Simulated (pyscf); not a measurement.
## Insertion: `[OH][SiH]` [singlet] + `[NH3]` → `[NH2][SiH2][OH]`

Gas phase, singlet surface, charge 0. Bonds broken: N5–H6. Bonds formed: Si2–N5, Si2–H6. Structures and frequencies: ωB97X-D3(BJ)/def2-SVP in PySCF. MP2 and CC: frozen core, UHF for open shells. ΔMP2 is the change of the MP2 total energy from the triple- to the quadruple-zeta basis.

Transition state (Å):

```xyz
8

O     -1.2051    -0.9776     1.1399
Si    -1.3649     0.4633     0.2921
H     -1.6847    -1.7316     0.7778
H     -2.6228     0.3545    -0.5320
N     -0.1674     0.5476    -1.1815
H     -0.4296     1.6154    -0.3664
H      0.8199     0.4184    -0.9634
H     -0.3556     0.3341    -2.1648
```

One imaginary mode, 1608i cm⁻¹; descent along it reached the two sides named, in the forms told below.

```json
[
 {"bond": "N5–H6", "change": "breaks", "reactant side (Å)": "1.022", "saddle": "1.369", "product side": "2.6"},
 {"bond": "Si2–N5", "change": "forms", "reactant side (Å)": "2.121", "saddle": "1.901", "product side": "1.722"},
 {"bond": "Si2–H6", "change": "forms", "reactant side (Å)": "2.7", "saddle": "1.624", "product side": "1.483"}
]
```

Electronic energies relative to the separated reactants (eV):

```tsv
level	barrier	reaction energy	reverse barrier
ωB97X-D3(BJ)/def2-TZVP	0.72	-2.73	3.45
PBE/def2-TZVP	0.45	-2.42	2.88
r²SCAN/def2-TZVP	0.42	-2.74	3.16
B3LYP-D3(BJ)/def2-TZVP	0.72	-2.53	3.25
PBE0-D3(BJ)/def2-TZVP	0.54	-2.65	3.19
M06-2X/def2-TZVP	0.73	-2.66	3.38
ωB97M-D3(BJ)/def2-TZVP	0.83	-2.51	3.34
HF/def2-TZVP	1.53	-2.62	4.15
MP2/def2-QZVPP	0.67	-2.75	3.43
CCSD/def2-TZVPP	1.00	-2.52	3.51
CCSD(T)/def2-TZVPP	0.86	-2.52	3.38
CCSD(T)/def2-TZVPP + ΔMP2(QZVPP)	0.82	-2.56	3.38
```

With CCSD(T)/def2-TZVPP + ΔMP2(QZVPP) energies and thermal terms (ideal gas, 1 atm, RRHO with modes under 100 cm⁻¹ raised to 100, one conformer, R ln 2 for rigid chiral ones), in eV:

| T (K) | ΔH‡ | ΔG‡ | ΔH | ΔG |
|---|---|---|---|---|
| 298 | 0.75 | 1.19 | -2.54 | -2.11 |
| 600 | 0.77 | 1.63 | -2.51 | -1.68 |
| 900 | 0.80 | 2.06 | -2.46 | -1.28 |
| 1200 | 0.84 | 2.48 | -2.40 | -0.89 |

On the reactant side the descent ends in an adduct with a N–Si contact, 0.87 eV under the separated species and 1.59 eV under the saddle at ωB97X-D3(BJ)/def2-TZVP. What is counted as formed (N–Si) is already present as a longer contact in the reactant adduct; forming that adduct is a step of its own. The same reactants have a lower exit, to H₂N–SiH: [singlet] + H₂O (highest point, the separated products, at +0.17 eV at ωB97M-D3(BJ), against +0.83 eV here). One saddle was located; it need not be the lowest between these sides. The CCSD(T) − MP2 part came from the unnamed code, without density fitting, on the same reference.
